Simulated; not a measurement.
Compare A (`CC1CCO1`) with its isomer B (`C/C=C\OC`).

Calculated with an electronic-structure code (gas phase, PBE0-D4/def2-TZVP geometries, no zero-point term in ΔE). CCSD(T)/CBS adds triple-zeta CCSD(T) − MP2 to the extrapolated MP2 energy (def2 sets, frozen cores). Functionals use def2-TZVPP. Each species was taken in one conformer, which may not be the lowest.

A:

```xyz
13

C    -0.797   -0.919   -1.209
C     0.320   -0.223   -0.484
C     0.007    1.054    0.305
C     0.656    0.313    1.474
O     0.713   -0.907    0.723
H    -1.667   -1.031   -0.558
H    -1.090   -0.345   -2.093
H    -0.481   -1.912   -1.537
H     1.188   -0.106   -1.147
H     0.489    1.972   -0.029
H    -1.062    1.228    0.432
H     0.065    0.204    2.387
H     1.658    0.671    1.737
```

B:

Z-matrix (Å, degrees):
```
C
C 1 1.490
H 1 1.094 2 111.1
H 1 1.095 2 111.2 3 -118.8
H 1 1.090 2 111.2 3 120.7
C 2 1.328 1 125.2 3 -123.6
H 2 1.084 1 118.5 3 57.0
O 6 1.355 2 122.8 1 -1.1
H 6 1.088 2 121.7 1 180.0
C 8 1.407 6 114.8 2 169.9
H 10 1.096 8 111.4 6 -64.4
H 10 1.089 8 107.0 6 176.5
H 10 1.096 8 111.3 6 57.5
```

Task: Which is lower in electronic energy at CCSD(T)/CBS, and by how much? (An estimate is asked.)

Result: the program gave: A, by 1.1 kJ/mol. So small a gap doesn't settle the order.

Task: Give E(B) − E(A) in kJ/mol with CCSD(T)/def2-SVP, CCSD/def2-TZVPP, CCSD(T)/def2-TZVPP, BLYP-D4, B2PLYP, r2SCAN-D4, LDA (SPW92). (An estimate is asked.)

Result: the program gave: CCSD(T)/def2-SVP -0.1, CCSD/def2-TZVPP 3.6, CCSD(T)/def2-TZVPP 2.3, BLYP-D4 -22.6, B2PLYP -9.5, r2SCAN-D4 -4.4, LDA (SPW92) 8.0. The order is the other way round with BLYP-D4, B2PLYP, r2SCAN-D4.

Task: Does the order hold for the free energy at 298.15 K (harmonic terms from PBE0-D4)? (An estimate is asked.)

Result: the program gave: No: G(B) − G(A) = -11.6 kJ/mol, for one conformer each. Modes under 60 cm⁻¹, often nearly free rotors, make the harmonic entropy too high.

Largest T1 diagnostic: 0.011.

From r2SCAN to r2SCAN0 (25 % exact exchange), in def2-TZVPP and without D4, E(B) − E(A) moves by +7.3 kJ/mol. Leaving LDA and LC-ωPBE aside and taking each functional with its dispersion term where it has one, the values, not all of them listed here, spread over 34.9 kJ/mol, from BLYP-D4 to PBE-QIDH. LDA lies +11.4 kJ/mol from PBE without D4.

Wall times of runs on species here (13 atoms): BLYP-D4/def2-TZVPP single point (2 runs), 0.75 to 1.6 s each; LC-wPBE/def2-TZVPP single point (2 runs), 0.9 to 1.9 s each; r2SCAN-D4/def2-TZVPP single point (2 runs), 1.4 to 2.8 s each; CCSD(T)/def2-SVP single point (2 runs), 1.9 to 3.9 s each; CCSD(T)/def2-TZVPP single point (2 runs), 50 s to 1.7 min each; PBE0-D4/def2-TZVP vibrational analysis (2 runs), 59 s to 2.2 min each. They ran on 4 threads of AMD EPYC 9R45 or Intel Xeon Platinum 8488C. The hosts were shared, so the times are rough. The program was a development build.
